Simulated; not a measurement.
Mulliken charges of `S=C1CS1` from r2SCAN/def2-TZVPP (PBE0-D4/def2-TZVP geometry).

| atom | x (Å) | y (Å) | z (Å) | charge (e) |
| --- | --- | --- | --- | --- |
| S1 | -0.464 | -2.240 | 0.252 | -0.169 |
| C2 | -0.393 | -0.678 | -0.057 | -0.002 |
| C3 | 0.400 | 0.538 | 0.063 | 0.003 |
| S4 | -1.237 | 0.645 | -0.758 | -0.009 |
| H5 | 1.264 | 0.658 | -0.583 | 0.088 |
| H6 | 0.473 | 1.013 | 1.037 | 0.088 |

Q: By hand: the dipole of these point charges (1 e Å = 4.8032 D).

A: Σ q r = (0.244, 0.523, 0.004) e Å, of length 0.577 e Å = 2.77 D.

Q: How does the dipole of the full density compare? (An estimate is asked.)

A: Computed: (0.223, 0.459, 0.008) e Å, 2.45 D; the point charges give 1.13 times that, at 1° from its direction.

Point charges leave out the atoms' own dipoles, such as those of lone pairs, and Mulliken's split depends on the basis, so the close match here is no proof of good charges.

Wall-clock times of runs on this molecule (6 atoms): PBE0-D4/def2-TZVPP single point, 2.4 s; PBE0-D4/def2-TZVP relaxation, 17 s; PBE0-D4/def2-TZVP vibrational analysis, 63 s. They ran on 2 threads of Arm Neoverse V2. The hosts were shared with other jobs. The program was a development build.
